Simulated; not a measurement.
We consider rock-salt SrTe, described by PBE0 (PAW).

Run with plane-wave cutoff 460 eV, 8×8×8 k mesh, Fermi–Dirac smearing 0.01 eV, scalar-relativistic PAW data made under PBE.

The cell has the measured lattice: a = 6.640 Å, b = 6.640 Å, c = 6.640 Å, α = 90.00°, β = 90.00°, γ = 90.00°.

Q: Estimate the band gap, smallest direct gap on the k points sampled and direct gap at Γ that the calculation returns.

A: 
- band gap = 3.06 eV (on the SCF k mesh)
- smallest direct gap on the k points sampled = 3.91 eV
- direct gap at Γ = 4.37 eV

Note: cell and atoms aren't relaxed at this level (pressure 0.9 GPa).

Spin–orbit coupling is not included; with these elements it can move the gap by several tenths of an eV or more.

The computed numbers hold no vibrational or temperature effects.

It cost around 4 core-minutes (rough) of CPU time.

The program is a code for electronic structure.
